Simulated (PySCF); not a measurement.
# Vertical excitation energies

C₄H₄O₂.
Z-matrix (Å and degrees, GFN2-xTB geometry), rows numbered from 1:
```
O 
C   1  1.1910
O   2  1.3403  1  126.66
C   3  1.3457  2  118.54  1    -0.05
C   4  1.2987  3  152.23  2     0.31
C   4  1.4885  3  142.18  2  -179.73
H   2  1.1018  1  125.53  3   179.99
H   5  1.0601  4  151.14  6   179.90
H   6  1.0843  4  119.63  5   105.86
H   6  1.0844  4  119.63  5  -105.86
```

The calculation used PySCF, TDDFT wB97X-D/def2-SVPD, vertical, gas phase, core orbitals frozen in the response.

| state | E (eV) | ν̃ (cm⁻¹) | f | \|μ\| (D) | symmetry | main configurations (H = HOMO, L = LUMO) |
| --- | --- | --- | --- | --- | --- | --- |
| S1 | 5.66 | 45650 | 0.0023 | 0.32 | A″ | H-1→L (78%), H-2→L (14%) |
| S2 | 5.80 | 46790 | 0.129 | 2.42 | A′ | H→L (96%) |
| S3 | 7.06 | 56950 | 0.0020 | 0.27 | – | H→L+1 (58%), H→L+3 (23%) |
| S4 | 7.26 | 58560 | 0.0030 | 0.33 | A″ | H-2→L (53%), H-1→L+2 (15%), H-1→L (12%) |
| S5 | 7.39 | 59580 | 0.047 | 1.30 | A′ | H→L+2 (89%) |
| S6 | 7.61 | 61370 | 0.0033 | 0.34 | A″ | H-3→L (77%), H-3→L+2 (11%) |
| S7 | 7.88 | 63590 | 0.0080 | 0.52 | A″ | H→L+4 (67%), H→L+3 (17%) |
| S8 | 8.14 | 65660 | 0.032 | 1.02 | A″ | H→L+3 (40%), H→L+5 (26%), H→L+4 (17%) |

Triplets, Tamm–Dancoff:

```csv
state,E (eV),λ (nm),"main configurations (H = HOMO, L = LUMO)"
T1,4.15,298.5,"H→L (68%), H→L+2 (26%)"
T2,5.16,240.4,"H-1→L (73%), H-2→L (17%)"
T3,6.02,206.1,"H→L+2 (43%), H-4→L (32%), H→L (17%)"
```

The lowest singlet lies at 5.66 eV (219 nm, ultraviolet) and is very weak; its leading configuration is HOMO-1→LUMO (78%). The strongest level in the table is S2 at 5.80 eV (214 nm, f = 0.129). Löwdin shares by element: HOMO carbon 71% or more, oxygen 10% or more (atoms not listed hold the other 18%); LUMO carbon 45% or more, oxygen 36% (atoms not listed hold the other 19%). Orbital energies (eV): HOMO-3 -11.90, HOMO-2 -11.52, HOMO-1 -10.54, HOMO -9.03, LUMO 0.95, LUMO+1 2.36, LUMO+2 2.79. Of the 8 states listed, 3 reach f = 0.01 and none stays under 0.0005. Weighted by f, the mean energy of these states is 6.59 eV. Symmetry labels in Cs follow from the direction of the transition dipole and are given only for states with f of 0.002 or more. Only the lowest 8 singlets were computed, as vertical energies without vibronic structure.

One conformer stands for the species.

The TDDFT wB97X-D/def2-SVPD run behind this (10 atoms in its input) took 32 s of wall time on one thread of Intel Xeon at 2.7 GHz, with a peak memory of 0.67 GiB. The host was shared with other jobs.
